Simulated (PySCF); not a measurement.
# C₄H₄F₂: NMR shifts and electronic excitations

Wanted: the NMR shifts and electronic excitations of C₄H₄F₂ (`F[C@@H]1C=C[C@H]1F`), by calculation.

Computed with PySCF 2.14.0, with density-fitted response routines of our own, on a single molecule in the gas phase. Atoms count from 0, in the outputs and in this text.

## Step 1: The starting structure

10 atoms, charge 0, multiplicity 1; geometry from: GFN2-xTB, normal-mode sample at 600 K. It lies 0.82 eV above the xTB minimum.

Bonds of the start (Å): F0–C1 1.28, C1–C2 1.51, C2–C3 1.34, C3–C4 1.58, C4–F5 1.39, C4–C1 1.52, C1–H6 1.14, C2–H7 1.14, C3–H8 1.13, C4–H9 1.18.

## Step 2: NMR shieldings: PBE0/pcSseg-1

The job: settings as JSON, then the geometry in Å.

```
{"job": {"kind": "nmr", "xc": "PBE0", "basis": "pcSseg-1"}, "charge": 0, "multiplicity": 1}
F     -0.234967     1.640615    -1.155450
C     -0.212682     0.886770    -0.115129
C      1.109287     0.191598     0.083457
C      0.542530    -1.021501     0.077584
C     -0.922059    -0.460189    -0.129291
F     -1.640995    -0.560316     1.059270
H     -0.650026     1.481652     0.754746
H      2.150220     0.647479     0.198110
H      0.972357    -2.069037     0.074995
H     -1.699201    -0.529652    -1.009517
```

With the program's defaults for keys left out, this is: GIAO PBE0/pcSseg-1 NMR shielding, non-relativistic, gas phase.

Command:

```
> OMP_NUM_THREADS=1 python probes_run.py task.json out
```

One launch serves the whole session: the jobs run in the order shown.

What it wrote:

```text
coarse grid: 9000 points
cycle   1  E = -353.8994614214  dE =  8.902e-01  |g| = 6.110e-01  |ddm| = 2.801e+00
cycle   2  E = -353.8503835690  dE =  4.908e-02  |g| = 8.625e-01  |ddm| = 9.298e-01
cycle   3  E = -353.9594304867  dE = -1.090e-01  |g| = 6.796e-02  |ddm| = 5.797e-01
cycle   4  E = -353.9602036533  dE = -7.732e-04  |g| = 3.004e-02  |ddm| = 6.954e-02
cycle   5  E = -353.9603927597  dE = -1.891e-04  |g| = 6.385e-03  |ddm| = 2.710e-02
cycle   6  E = -353.9603983227  dE = -5.563e-06  |g| = 3.589e-03  |ddm| = 6.734e-03
cycle   7  E = -353.9604013184  dE = -2.996e-06  |g| = 6.267e-04  |ddm| = 2.837e-03
final grid: 89528 points
cycle   8  E = -354.0100465104  dE = -2.517e-05  |g| = 5.848e-03  |ddm| = 2.553e-02
cycle   9  E = -354.0100400679  dE =  6.443e-06  |g| = 8.578e-03  |ddm| = 1.115e-02
cycle  10  E = -354.0100541234  dE = -1.406e-05  |g| = 6.802e-04  |ddm| = 5.950e-03
cycle  11  E = -354.0100542098  dE = -8.641e-08  |g| = 1.847e-04  |ddm| = 6.377e-04
cycle  12  E = -354.0100542154  dE = -5.556e-09  |g| = 7.091e-05  |ddm| = 1.591e-04
cycle  13  E = -354.0100542164  dE = -1.043e-09  |g| = 2.280e-05  |ddm| = 6.901e-05
cycle  14  E = -354.0100542165  dE = -1.201e-10  |g| = 5.590e-06  |ddm| = 1.949e-05
converged SCF energy = -354.0100542165

GIAO shielding tensors (ppm)
atom      isotropic    diamagn.    paramagn.     s11        s22        s33       span
  0 F      379.670     470.332     -90.662    323.793    395.084    420.133     96.340
  1 C       89.318     241.930    -152.612     66.385     84.461    117.108     50.723
  2 C       28.001     255.595    -227.594    -90.818     28.206    146.617    237.436
  3 C       31.969     252.925    -220.956    -80.720     42.233    134.395    215.115
  4 C       83.228     245.324    -162.096     56.087     69.495    124.102     68.015
  5 F      345.056     472.570    -127.514    294.791    350.693    389.683     94.892
  6 H       25.549      27.818      -2.269     21.982     26.463     28.201      6.219
  7 H       23.474      28.651      -5.177     22.450     23.533     24.438      1.988
  8 H       23.930      28.240      -4.310     22.533     23.286     25.971      3.437
  9 H       24.492      26.342      -1.851     21.400     24.669     27.407      6.007
```

Wall time 20 s (1 thread, shared host).

Shifts follow as δ = σ(reference) − σ, with reference shieldings (ppm) from runs at the same level and on the same kind of geometry: 1H TMS 31.72, 13C TMS 186.9, 19F CFCl3 170.9. The references are single molecules in the gas phase. Each atom is listed at this fixed geometry, with no averaging over motion; a spectrum would average atoms that exchange fast.

```
atoms                                environment  σ (ppm)  δ (ppm)
   C2                                  alkene CH     28.0    158.9
   C3                                  alkene CH     32.0    155.0
   C4                 allylic sp3 CH bonded to F     83.2    103.7
   C1                 allylic sp3 CH bonded to F     89.3     97.6
   H7                   hydrogen on an alkene CH    23.47     8.24
   H8                   hydrogen on an alkene CH    23.93     7.79
   H9  hydrogen on an allylic sp3 CH bonded to F    24.49     7.23
   H6  hydrogen on an allylic sp3 CH bonded to F    25.55     6.17
   F5                  fluorine on an sp3 carbon    345.1   -174.1
   F0                  fluorine on an sp3 carbon    379.7   -208.7
```

The run also stored atomic charges by several schemes (e):

```
atoms  Mulliken    IAO  Hirshfeld  ESP fit
   F0     -0.27  -0.29      -0.09    -0.24
   C1      0.22   0.19       0.04     0.36
   C2     -0.16  -0.15      -0.04    -0.27
   C3     -0.11  -0.14      -0.04    -0.19
   C4      0.15   0.15       0.05     0.08
   F5     -0.34  -0.33      -0.13    -0.23
```

Mayer bond orders: F0–C1 0.94, C1–C2 1.00, C2–C3 1.76, C3–C4 0.98, C4–F5 0.87, C4–C1 0.96.

Ring of atoms C1, C2, C3, C4: NICS(0) 1.7, NICS(1) -2.7, NICS(1)zz 2.3 ppm.

Orbitals, density, ELF and potential are computed afterwards from the orbital file.

Frontier orbitals at PBE0/pcSseg-1, with the share of their density that lies nearest to each atom:

```
orbital  energy (eV)                                        lies on
   HOMO        -8.31                      C3 32 %; C2 25 %; H6 13 %
   LUMO        -0.69  C2, C3 about 33 % each; H7, H8 about 9 % each
```

ELF in a plane through or near 6 of the atoms.

Values, 10 rows by 14 columns:
```
0.00 0.00 0.00 0.00 0.00 0.00 0.00 0.00 0.00 0.00 0.00 0.00 0.00 0.00
0.00 0.00 0.00 0.00 0.00 0.00 0.00 0.00 0.00 0.00 0.00 0.00 0.00 0.00
0.00 0.00 0.00 0.00 0.00 0.06 0.16 0.07 0.00 0.01 0.02 0.00 0.00 0.00
0.00 0.00 0.00 0.00 0.01 0.11 0.32 0.22 0.09 0.72 0.98 0.87 0.01 0.00
0.00 0.00 0.00 0.00 0.02 0.49 0.16 0.62 0.35 0.83 0.99 0.94 0.03 0.00
0.00 0.00 0.00 0.00 0.12 0.47 0.61 0.26 0.84 0.67 0.24 0.04 0.00 0.00
0.00 0.00 0.00 0.01 0.09 0.40 0.63 0.84 0.32 0.83 0.32 0.01 0.00 0.00
0.00 0.00 0.00 0.00 0.01 0.02 0.06 0.18 0.96 1.00 0.96 0.04 0.00 0.00
0.00 0.00 0.00 0.00 0.00 0.00 0.00 0.01 0.46 0.74 0.20 0.00 0.00 0.00
0.00 0.00 0.00 0.00 0.00 0.00 0.00 0.00 0.00 0.00 0.00 0.00 0.00 0.00
```
The map spans 9.4 Å across and 9.0 Å up, centred on the molecule. Atoms in the plane (x, y in Å): C1 (-0.3, 0.8), C2 (1.1, 0.4), C3 (0.8, -0.9), C4 (-0.8, -0.6), H7 (2.1, 1.0), H8 (1.4, -1.9).

On the surface of density 0.002 e/bohr³ the electrostatic potential runs from -1.01 V near F5 to 1.23 V near H7.

## Step 3: Excited states and response: PBE0/def2-SVPD

Settings changed since step 2:

```diff
@@ -1,2 +1,2 @@
-{"job": {"kind": "nmr", "xc": "PBE0", "basis": "pcSseg-1"}, "charge": 0, "multiplicity": 1}
+{"job": {"kind": "uv", "xc": "PBE0", "basis": "def2-SVPD", "nstates": 5, "ntriplets": 2}, "charge": 0, "multiplicity": 1}
 F     -0.234967     1.640615    -1.155450
```

Level: TDDFT PBE0/def2-SVPD, vertical, gas phase, core orbitals frozen in the response.

What it wrote:

```text
coarse grid: 9000 points
cycle   1  E = -353.6999938956  dE =  8.383e-01  |g| = 5.539e-01  |ddm| = 4.230e+00
cycle   2  E = -353.6527133276  dE =  4.728e-02  |g| = 7.928e-01  |ddm| = 1.197e+00
cycle   3  E = -353.7537358128  dE = -1.010e-01  |g| = 6.630e-02  |ddm| = 6.710e-01
cycle   4  E = -353.7544561965  dE = -7.204e-04  |g| = 2.880e-02  |ddm| = 1.207e-01
cycle   5  E = -353.7546365985  dE = -1.804e-04  |g| = 6.277e-03  |ddm| = 4.349e-02
cycle   6  E = -353.7546426081  dE = -6.010e-06  |g| = 3.114e-03  |ddm| = 1.091e-02
final grid: 89528 points
cycle   7  E = -353.8048885292  dE = -1.677e-05  |g| = 6.848e-03  |ddm| = 8.550e-02
cycle   8  E = -353.8048701203  dE =  1.841e-05  |g| = 1.142e-02  |ddm| = 2.100e-02
cycle   9  E = -353.8048989517  dE = -2.883e-05  |g| = 6.927e-04  |ddm| = 1.426e-02
cycle  10  E = -353.8048990543  dE = -1.026e-07  |g| = 3.004e-04  |ddm| = 1.425e-03
cycle  11  E = -353.8048990738  dE = -1.958e-08  |g| = 6.797e-05  |ddm| = 4.871e-04
cycle  12  E = -353.8048990748  dE = -9.070e-10  |g| = 1.839e-05  |ddm| = 9.220e-05
converged SCF energy = -353.8048990748

Static polarisability (au): isotropic 47.900, principal 39.774 50.799 53.128

Singlet excitations
state   eV       nm        f      main configurations
  1   6.2546    198.2   0.01672   H->L 0.61, H-1->L 0.30
  2   6.6597    186.2   0.00196   H-2->L 0.80, H-1->L 0.19
  3   7.3630    168.4   0.14717   H-1->L 0.45, H->L 0.32, H-2->L 0.10
  4   7.7941    159.1   0.02515   H-3->L 0.89
  5   8.1527    152.1   0.03549   H->L+1 0.96

Triplet excitations (Tamm-Dancoff, eV): 4.2909 6.0725
```

Run time: 27 s. Hardware: 1 thread, shared host.

Frontier orbitals and where they lie:

```
orbital      eV                      atoms
 HOMO−3  -10.29  F5 32 %, F0 14 %, C3 14 %
 HOMO−2   -9.17  C2 19 %, F0 19 %, F5 16 %
 HOMO−1   -9.01  C4 20 %, F5 16 %, C1 15 %
   HOMO   -8.37  C3 30 %, C2 25 %, C1 14 %
   LUMO   -0.81   C2 36 %, C3 34 %, C4 6 %
 LUMO+1    1.06  C2 25 %, C3 19 %, H7 18 %
 LUMO+2    1.21  C1 14 %, H6 12 %, F0 11 %
```

With each of the 5 states as a Gaussian band of 0.4 eV half-width at 1/e, the curve within the window shown has maxima at 198 nm (ε 710), 168 nm (ε 6,300) L/(mol cm). Beyond the last state computed it falls off for lack of states. The curve at chosen wavelengths:

| nm | ε (L/mol/cm) |
| --- | --- |
| 147 | 890 |
| 150 | 1550 |
| 153 | 2116 |
| 156 | 2624 |
| 159 | 3392 |
| 161 | 4150 |
| 164 | 5435 |
| 167 | 6274 |
| 170 | 6097 |
| 173 | 4952 |
| 176 | 3401 |
| 179 | 2032 |
| 182 | 1131 |
| 184 | 792 |
| 187 | 575 |
| 190 | 568 |
| 193 | 638 |
| 196 | 699 |
| 199 | 705 |
| 202 | 646 |
| 205 | 539 |
| 207 | 455 |
| 210 | 329 |
| 213 | 220 |
| 216 | 137 |
| 219 | 80 |

Leading natural transition orbitals of singlet state 3: the hole lies on C2, C3 about 30 % each; F5 19 %; the particle on C2, C3 about 27 % each; H7, H8 about 11 % each.

Leading natural transition orbitals of singlet state 1: the hole lies on C1, C4 about 17 % each; H6 18 %; C3 15 %; the particle on C2, C3 about 31 % each; H7, H8 about 9 % each.

Further results of this job:

```
           property  computed
  dipole moment (D)      1.53
polarisability (Å³)      7.10
 HOMO–LUMO gap (eV)      7.56
      −ε(HOMO) (eV)      8.37
```

## Step 4: Summary of results

| quantity | value |
| --- | --- |
| 13C shifts against TMS (PBE0/pcSseg-1) | 158.9, 155.0, 103.7, 97.6 ppm |
| 1H shifts against TMS (PBE0/pcSseg-1) | 8.24, 7.79, 7.23, 6.17 ppm |
| 19F shifts against CFCl3 (PBE0/pcSseg-1) | -174.1, -208.7 ppm |
| surface potential, least and greatest | -1.01 V and 1.23 V |
| lowest singlet (PBE0/def2-SVPD) | 6.25 eV (198 nm), f = 0.017 |
| brightest single state of those computed | state 3, 7.36 eV, f = 0.147 |
| lowest triplet | 4.29 eV |

**Reading.** Shifts at one fixed geometry are not the observed spectrum, which averages over the motion. At PBE0/pcSseg-1: The widest tensor belongs to C2: span 237 ppm, with a paramagnetic part of -228 ppm. At PBE0/pcSseg-1, counted by nearest atom on the grid, the HOMO lies on C3 32 %; C2 25 %, the LUMO on C2, C3 about 33 % each; H7, H8 about 9 % each. The first singlet state (HOMO→LUMO 0.61, HOMO−1→LUMO 0.30) lies at 6.25 eV and is weak; of the 5 states computed, the strongest absorption comes from state 3 at 7.36 eV. The lowest triplet lies 1.96 eV below the lowest singlet (triplets in Tamm-Dancoff, singlets in full TDDFT).
